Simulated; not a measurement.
Input file for the program: R-RI-MP2/aug-cc-pV(T+d)Z on SiH4 (SMILES [SiH4]) with ghost functions, monomers drawn apart or pushed together. Files ending in .json are basis or fitting sets from the Basis Set Exchange.

Input:
```yaml
crystal:
  periodic: [false, false, false]
  atoms:
    - {symbol: Si, position_ang: [-0.12709016, 0.30621260, 6.68622607]}
    - {symbol: H, position_ang: [0.57900986, 1.48600701, 6.13937061]}
    - {symbol: H, position_ang: [-0.16418571, 0.39633193, 8.16378181]}
    - {symbol: H, position_ang: [0.58653495, -0.92694049, 6.28675336]}
    - {symbol: H, position_ang: [-1.51019841, 0.26990558, 6.16139539]}
basis:
  gaussian:
    orbitals: aug-cc-pV_T+d_Z.json
    fitting: {mean_field: def2-universal-JKFIT, correlation: aug-cc-pVTZ-RIFIT.json}
    ghost_atoms:
      - {symbol: C, position_ang: [0.04923857, -0.11821289, -0.08035271]}
      - {symbol: H, position_ang: [-0.18798148, 0.90473633, 0.20852291]}
      - {symbol: H, position_ang: [1.02349754, -0.39274876, 0.32162086]}
      - {symbol: H, position_ang: [-0.70970760, -0.79264067, 0.31376523]}
      - {symbol: H, position_ang: [0.07115905, -0.19236641, -1.16675698]}
magnetization: {spin_polarized: false}
correlation: {method: mp2, electrons: outside_noble_gas}
scf: {lower_state_search: off}
```

Program output:

```
Functional definition: HF
[...]
these checks for a lower state are left out or cut short: stability, starts, cluster_reference, orbital_swaps, neighbouring_geometries, increment
integrals: 0.21 GiB planned
347 factors; integrals over basis functions are off by at most 1.1e0 eV
mean field: 0.40 GiB planned
mean field evaluation 1: about -7925.0110 eV, gradient 1.0e1 eV
mean field evaluation 2: about -7925.6196 eV, gradient 3.1e0 eV
mean field evaluation 4: about -7925.6919 eV, gradient 9.2e-2 eV
mean field -7925.69198899 eV, -291.2638083684 hartree, gradient 1.6e-6 eV, S^2 0.000000; 0 other end points of the search recorded, 0 dependent functions left out
5 core orbitals not correlated
621 factors; their error is unknown
reference -7925.69198899 eV, -291.2638083684 hartree; 4, 4 occupied and 276, 276 virtual orbitals, 621 factors
second order -3.95955417 eV of doubles, -0.00000000 eV of singles
Total energy: -7929.65154316 eV, -291.4093193003 hartree
Checks for a lower state left out: stability, starts, cluster_reference, orbital_swaps, neighbouring_geometries, increment
```

The run converged.

Cost: around 2.5 core-seconds (rough).
